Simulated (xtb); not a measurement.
xtb input:

```bash
xtb mol.xyz --gfnff --opt tight --chrg 0 --uhf 0
```
mol.xyz:
```
4

Al    -0.00000000     0.00000000    -0.00000000
Cl    -0.00589674     2.07624780     0.02827792
Cl     1.80113704    -1.03281539    -0.02893206
Cl    -1.79524030    -1.04343241     0.00065414
```

Task: Predict the final energy.

Result: -0.17568 Eh (GFN-FF).
